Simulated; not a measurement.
Input file:

```yaml
crystal:
  periodic: [false, false, false]
  atoms:
    - {symbol: Al, position_ang: [0.000000, 0.000000, 0.000000]}
    - {symbol: P, position_ang: [0.000000, 0.000000, 2.208000]}
basis:
  gaussian: {orbitals: cc-pVDZ, occupation: {up: {"A1": 8, "B1": 3, "B2": 3}, down: {"A1": 8, "B1": 3, "B2": 3}}}
correlation: {method: fci, electrons: outside_noble_gas}
```

```sh
$ dft run in.yaml --threads 2 --pin off --events-out ev --progress --plain --max-ram 24576MiB --backend cuda --devices 0, --max-vram 18GiB
```

Output:

```
661 factors; integrals over basis functions are off by at most 2.1e-7 eV
mean field evaluation 1: about -15849.3284 eV, gradient 1.9e1 eV
mean field evaluation 2: about -15851.2831 eV, gradient 4.3e0 eV
mean field evaluation 4: about -15851.4538 eV, gradient 5.8e-3 eV
mean field evaluation 8: about -15851.4568 eV, gradient 3.0e-6 eV
mean field -15851.45682447 eV, -582.5302937960 hartree, gradient 3.0e-6 eV, S^2 0.000000; 0 other end points of the search recorded, 0 dependent functions left out; unrestricted orbitals would lower it
mean field evaluation 16: about -15852.8944 eV, gradient 1.6e0 eV
mean field evaluation 32: about -15853.2491 eV, gradient 3.8e-2 eV
unrestricted determinant -15853.24929344 eV, -582.5961658157 hartree, S^2 1.2316
10 core orbitals not correlated: weight in the atoms' cores, before any rotation towards them, 1.000 or more for the frozen orbitals, at most 0.000 for the correlated occupied ones
reference -15851.45682447 eV, -582.5302937960 hartree; 4, 4 occupied and 22, 22 virtual orbitals, 661 factors
state -15857.36564284 eV, -582.7474388660 hartree
Total energy: -15857.36564284 eV, -582.7474388660 hartree
```

Ran on 2 threads of AMD EPYC 7R13 with a shared H100 80 GB, shared host: 9.5 s wall, 0.77 GiB peak host memory.
